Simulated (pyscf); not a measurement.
This saddle point was located with ωB97X-D3(BJ)/def2-SVP in PySCF.

```xyz
5

O     -0.1986    -0.8745     0.7443
H     -1.1450    -0.2105     0.6237
H      0.3618    -0.5500     0.0207
O     -1.9708    -0.0070    -0.1637
H     -2.3909    -0.8792    -0.2382
```
Charge 0, spin multiplicity 2.

Surface: doublet, charge 0. Lowest wavenumbers (cm⁻¹): 1658i, 382, 473, 601, 938.

Q: What reaction is this the transition state of?

A: H₂O + OH• ⇌ OH• + H₂O, a hydrogen abstraction read from left to right: H–O broken and H–O formed. At CCSD(T)/def2-TZVPP + ΔMP2(QZVPP) it lies +9.7 kcal/mol from the left side and +9.7 kcal/mol from the right (each side as separated species at their lowest minima found). On the reactant side the descent ends in a complex, 4.4 kcal/mol under the separated species and 9.8 kcal/mol under the saddle at ωB97X-D3(BJ)/def2-TZVP. On the product side the descent ends in a complex, 4.4 kcal/mol under the separated species and 9.8 kcal/mol under the saddle at ωB97X-D3(BJ)/def2-TZVP. At ωB97X-D3(BJ) the barrier from the zero used here is 5.5 kcal/mol. A second saddle found between these sides, in which two hydrogens are exchanged at once, lies higher; the one shown need still not be the lowest. The angle at the transferred H is 139°. The CCSD(T) − MP2 part came from the unnamed code, without density fitting, on the same reference. Left out: the spin-orbit lowering of OH.
